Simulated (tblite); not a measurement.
C3H7P.
Atom-mapped SMILES: `[CH2:1]=[CH:2][PH:3][CH3:4]` (hydrogens: H5, H6 on C1; H7 on C2; H8 on P3; H9, H10, H11 on C4)

Structure used (GFN2-xTB), in Å, numbered top down from 1:
```
atom  x, y, z in Å
C1     1.9556   -0.1723   -0.5852
C2     0.9490   -0.3394    0.2567
P3    -0.2876    0.9240    0.6772
C4    -1.7952   -0.0153    0.1355
H5     2.0918    0.7483   -1.1301
H6     2.6875   -0.9444   -0.7619
H7     0.8450   -1.2635    0.8149
H8    -0.1411    1.6585   -0.5065
H9    -1.6531   -0.4638   -0.8459
H10   -2.6413    0.6683    0.1088
H11   -2.0052   -0.7976    0.8639
```

All values are computed: GFN2-xTB (tblite) harmonic vibrations without scaling, gas phase. The method is semi-empirical: single wavenumbers can be off by several per cent or more. Modes of hydrogen on phosphorus can be 10 to 20 % off. One conformer, not necessarily the lowest.

Harmonic wavenumbers (cm⁻¹): 71.5, 172.4, 218.6, 344.2, 546.1, 687.7, 729.6, 735.6, 844.8, 886.0, 899.1, 979.5, 1008.6, 1023.0, 1245.7, 1316.1, 1400.9, 1447.0, 1454.7, 1659.3, 2252.3, 3002.2, 3005.0, 3017.6, 3021.5, 3081.6, 3105.4.

A = 13057, B = 3515, C = 3110 MHz; mass 74.029 u (most abundant isotopes); point group C1, symmetry number 1.

Question: Zero-point energy?

Answer: Half the sum of the wavenumbers: 19078 cm⁻¹ = 54.55 kcal/mol.

Question: Give the ideal-gas entropy at 273.15 K and 1 bar in the rigid-rotor, harmonic-oscillator model (classical rotation).

Answer: Translation 38.41, rotation 24.96, vibration 10.77: S = 74.1 cal/(mol K).

Question: And Cp and H(273.15 K) − H(0)?

Answer: Cp = 20.71 cal/(mol K), of which vibrations give 12.76 (their classical limit is 27 R = 53.7); H(273.15 K) − H(0) = 3.80 kcal/mol without the zero-point energy, 1.63 from vibrations.

Question: What must be added to the electronic energy to get the Gibbs energy at 273.15 K and 1 bar?

Answer: ZPE + [H(273.15 K) − H(0)] − T·S = 54.55 + 3.80 − 20.25 = 38.10 kcal/mol.

Question: How do the functions run with temperature in this model?

Answer: 
```csv
T (K),S (cal/(mol K)),Cp (cal/(mol K)),H − H(0) (kcal/mol),G − H(0) (kcal/mol),ln q(vib)
150,63.9,14.4,1.66,-7.92,1.09
250,72.4,19.4,3.34,-14.75,2.16
298.15,76.0,22.1,4.34,-18.33,2.69
400,83.3,27.5,6.87,-26.44,3.85
600,96.1,35.7,13.24,-44.41,6.21
900,112.2,43.8,25.25,-75.74,9.68
```

q(vib) and H(0) count from the zero-point level.

Question: Blend soft modes into free rotors: weight 1/[1 + (100 cm⁻¹/ν̃)⁴] for the oscillator and the rest for a rotor with moment μB/(μ + B), μ = h/(8π²ν), B = 10⁻⁴⁴ kg m². What vibrational entropy results?

Answer: 10.12 cal/(mol K) in place of 10.77, which changes −T·S at 273.15 K by +0.18 kcal/mol.

Question: Which modes carry the vibrational entropy at 273.15 K?

Answer: 71.5 cm⁻¹: 3.94; 172.4 cm⁻¹: 2.25; 218.6 cm⁻¹: 1.81; 344.2 cm⁻¹: 1.06; 546.1 cm⁻¹: 0.46; 687.7 cm⁻¹: 0.25 cal/(mol K); the other 21 give 1.01 together.

Hindered rotation and anharmonicity are outside this model. Other conformers, if any are populated, would add a mixing term that is left out. The structure is chiral; the term R ln 2 for an equal mix with its mirror image is left out.

On an Arm Neoverse V1 with one thread, shared host with 32 logical CPUs at a one-minute load of 9.4, this took 0.18 s. The figure is for the frequency step alone.
